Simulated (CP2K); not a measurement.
# C3H8FNO (SMILES CNC(C)(O)F): PM3

Aim: the vertical electron affinity of C3H8FNO at PM3, from 2 runs. 

Program for the calculation: CP2K 2026.2.

3 further runs of the same task are left out: 2 that didn't finish, 1 set aside as unsound or not needed.

## 1. Starting point

C3H8FNO: 14 atoms, total charge 0, spin state singlet. SMILES: `CNC(C)(O)F`. The shape comes from a force field and isn't a relaxed structure. This is one conformer, not always the lowest.

Bond lengths: C1–N2 1.439 Å, N2–C3 1.444 Å, C3–C4 1.572 Å, C3–O5 1.417 Å, C3–F6 1.316 Å, C1–H7 1.052 Å, C1–H8 1.092 Å, C1–H9 1.162 Å, N2–H10 1.026 Å, C4–H11 1.100 Å, C4–H12 1.135 Å, C4–H13 0.979 Å, O5–H14 0.989 Å. Some angles: C1–N2–C3 111.8°, N2–C3–C4 113.2°, N2–C3–O5 107.0°, N2–C3–F6 109.7°, C4–C3–O5 106.2°, C4–C3–F6 113.3°, O5–C3–F6 107.1°, C1–N2–H10 107.1°, C3–N2–H10 109.3°, N2–C1–H7 116.1°.

## 2. A single-point energy at PM3

File calc.inp:

```
&GLOBAL
   PROJECT calc
   RUN_TYPE ENERGY
   PRINT_LEVEL MEDIUM
&END GLOBAL

&FORCE_EVAL
   METHOD Quickstep
   &DFT
      CHARGE 0
      MULTIPLICITY 1
      ! Quickstep
      &QS
         METHOD PM3
         EPS_DEFAULT 1.0E-10
         &SE
            &COULOMB
               CUTOFF [angstrom] 50
               RC_RANGE [angstrom] 0
            &END COULOMB
            &EXCHANGE
               CUTOFF [angstrom] 50
               RC_RANGE [angstrom] 0
            &END EXCHANGE
         &END SE
      &END QS
      &POISSON
         PERIODIC NONE
         POISSON_SOLVER ANALYTIC
      &END POISSON
      ! SCF settings
      &SCF
         SCF_GUESS ATOMIC
         EPS_SCF 1.0E-06
         MAX_SCF 150
         ADDED_MOS 8
         &DIAGONALIZATION
            ALGORITHM STANDARD
         &END DIAGONALIZATION
         &MIXING
            METHOD DIRECT_P_MIXING
            ALPHA 0.4
         &END MIXING
      &END SCF
      ! extra output
      &PRINT
         &MOMENTS
            PERIODIC F
            REFERENCE COM
            MAX_MOMENT 1
         &END MOMENTS
         &MO ON
            ENERGIES T
            OCCUPATION_NUMBERS T
            NDIGITS 6
            &EACH
               QS_SCF 0
            &END EACH
            ADD_LAST NUMERIC
         &END MO
         &HIRSHFELD OFF
         &END HIRSHFELD
      &END PRINT
   &END DFT
   ! structure
   &SUBSYS
      &CELL
         ABC [angstrom] 13.3 14.5 14.3
         PERIODIC NONE
      &END CELL
      &COORD
         C     -0.591800     1.076100     1.172800
         N      0.012000     1.033900    -0.133100
         C     -0.112700    -0.270100    -0.739600
         C      0.742700    -1.373200    -0.017000
         O      0.404800    -0.166600    -2.055000
         F     -1.385100    -0.587800    -0.849200
         H     -0.131900     0.489200     1.915400
         H     -1.662000     0.874000     1.087500
         H     -0.583000     2.169600     1.565800
         H      1.005500     1.258600    -0.012700
         H      0.595700    -2.310500    -0.573700
         H      0.265700    -1.586000     0.990500
         H      1.683600    -1.119300     0.077000
         H     -0.256300     0.482700    -2.400000
      &END COORD
      &TOPOLOGY
         &CENTER_COORDINATES
         &END CENTER_COORDINATES
      &END TOPOLOGY
   &END SUBSYS
&END FORCE_EVAL
```

The run is started by

```sh
$ OMP_NUM_THREADS=1 cp2k.psmp calc.inp > calc.out
```

Log, cut to the lines that bear on the results:

```text
CP2K| version string:                                       CP2K version 2026.2
[...]
 GLOBAL| Method name                                                        CP2K
[...]
 GLOBAL| Run type                                                         ENERGY
[...]
                             - Atoms:                                         14
[...]
                             - Spherical basis functions:                     32
[...]
 Number of electrons:                                                         38
[...]
     1 P_Mix/Diag. 0.40E+00    0.0     0.87189257       -41.2615532755 -4.13E+01
[...]
    17 DIIS/Diag.  0.20E-06    0.0     0.00000027       -50.5448143337 -7.13E-12
  *** SCF run converged in    17 steps ***
  Core-core repulsion energy [eV]:                           3708.56460202298831
  Core Hamiltonian energy [eV]:                             -2223.27772309592820
  Two-electron integral energy [eV]:                        -5721.36244743838506
  Electronic energy [eV]:                                   -5083.95894681512073
  Total energy [eV]:                                        -1375.39434479213242
  Atomic reference energy [eV]:                              1371.35780833435501
  Heat of formation [kcal/mol]:                               -93.08474943486679
[...]
 SE_DIPOLE| Moment [Debye]         -0.59600518      -0.18226987      -1.84476070
 SE_DIPOLE| Derivative [a.u.]       0.00000000       0.00000000       0.00000000
 ENERGY| Total FORCE_EVAL ( QS ) energy [hartree]            -50.544814333679895
[...]
```

It took 0.86 s on 1 thread of AMD EPYC 9R45 (Zen 5), shared host; peak memory 0.19 GiB.

## 3. The doublet anion

File molecule.inp:

```
&GLOBAL
 PROJECT_NAME molecule
 RUN_TYPE ENERGY
 PRINT_LEVEL MEDIUM
&END GLOBAL
&FORCE_EVAL
 METHOD QS
 &DFT
  CHARGE -1
  MULTIPLICITY 2
  UKS T
  &QS
   METHOD PM3
   EPS_DEFAULT 1.0E-10
   &SE
    &COULOMB
     CUTOFF [angstrom] 50
     RC_RANGE [angstrom] 0
    &END COULOMB
    &EXCHANGE
     CUTOFF [angstrom] 50
     RC_RANGE [angstrom] 0
    &END EXCHANGE
   &END SE
  &END QS
  &POISSON
   PERIODIC NONE
   POISSON_SOLVER ANALYTIC
  &END POISSON
  &SCF
   SCF_GUESS ATOMIC
   EPS_SCF 1.0E-06
   MAX_SCF 50
   &OT
    MINIMIZER DIIS
    PRECONDITIONER FULL_ALL
   &END OT
   &OUTER_SCF
    EPS_SCF 1.0E-06
    MAX_SCF 5
   &END OUTER_SCF
  &END SCF
  &PRINT
   &MOMENTS
    PERIODIC F
    REFERENCE COM
    MAX_MOMENT 1
   &END MOMENTS
   &MO_CUBES
    NLUMO 3
    NHOMO -1
    WRITE_CUBE F
   &END MO_CUBES
   &HIRSHFELD OFF
   &END HIRSHFELD
  &END PRINT
 &END DFT
 &SUBSYS
  &CELL
   ABC 13.3 14.5 14.3
   PERIODIC NONE
  &END CELL
  &COORD
   C     -0.591800     1.076100     1.172800
   N      0.012000     1.033900    -0.133100
   C     -0.112700    -0.270100    -0.739600
   C      0.742700    -1.373200    -0.017000
   O      0.404800    -0.166600    -2.055000
   F     -1.385100    -0.587800    -0.849200
   H     -0.131900     0.489200     1.915400
   H     -1.662000     0.874000     1.087500
   H     -0.583000     2.169600     1.565800
   H      1.005500     1.258600    -0.012700
   H      0.595700    -2.310500    -0.573700
   H      0.265700    -1.586000     0.990500
   H      1.683600    -1.119300     0.077000
   H     -0.256300     0.482700    -2.400000
  &END COORD
  &TOPOLOGY
   &CENTER_COORDINATES
   &END CENTER_COORDINATES
  &END TOPOLOGY
 &END SUBSYS
&END FORCE_EVAL
```

The run is started by

```sh
$ OMP_NUM_THREADS=1 cp2k.psmp -i molecule.inp -o molecule.out
```

Log, cut to the lines that bear on the results:

```text
CP2K| version string:                                       CP2K version 2026.2
[...]
 GLOBAL| Method name                                                        CP2K
[...]
 GLOBAL| Run type                                                         ENERGY
[...]
                             - Atoms:                                         14
[...]
                             - Spherical basis functions:                     32
[...]
 Number of electrons:                                                         20
[...]
     1 OT DIIS     0.15E+00    0.0     0.18646897       -42.2674364145 -4.23E+01
[...]
    29 OT DIIS     0.15E+00    0.0     0.00000090       -50.4795677117 -2.99E-09
  *** SCF run converged in    29 steps ***
  Core-core repulsion energy [eV]:                           3708.56460202298831
  Core Hamiltonian energy [eV]:                             -2257.20375366075405
  Two-electron integral energy [eV]:                        -5649.95948455604321
  Electronic energy [eV]:                                   -5082.18349593877520
  Total energy [eV]:                                        -1373.61889391578711
  Atomic reference energy [eV]:                              1371.35780833435501
  Heat of formation [kcal/mol]:                               -52.14187633382500
[...]
 SE_DIPOLE| Moment [Debye]          0.34881800       0.60473909      -0.59261089
 SE_DIPOLE| Derivative [a.u.]       0.00000000       0.00000000       0.00000000
 *** WARNING in qs_scf_post_se.F:140 :: Printing of MO cube files not ***
 *** implemented for Semi-Empirical method.                           ***
 ENERGY| Total FORCE_EVAL ( QS ) energy [hartree]            -50.479567711688730
[...]
```

It took 2 s on 1 thread of AMD EPYC 9R45 (Zen 5), shared host; peak memory 0.19 GiB.

## 4. Outcome

At PM3:

| quantity | value |
| --- | --- |
| singlet C3H8FNO: total energy | -50.54481 Eh |
| singlet C3H8FNO: dipole moment | 1.95 D |
| singlet C3H8FNO: HOMO energy | -10.02 eV |
| singlet C3H8FNO: LUMO energy | 2.14 eV |
| singlet C3H8FNO: HOMO–LUMO gap | 12.16 eV |
| singlet C3H8FNO: heat of formation | -93.1 kcal/mol |
| doublet anion: total energy | -50.47957 Eh |
| doublet anion: heat of formation | -52.1 kcal/mol |
| vertical electron affinity (to the doublet anion) | -1.775 eV |

What this shows: The anion lies 1.78 eV (171 kJ/mol) above the neutral: the electron isn't bound at this level.
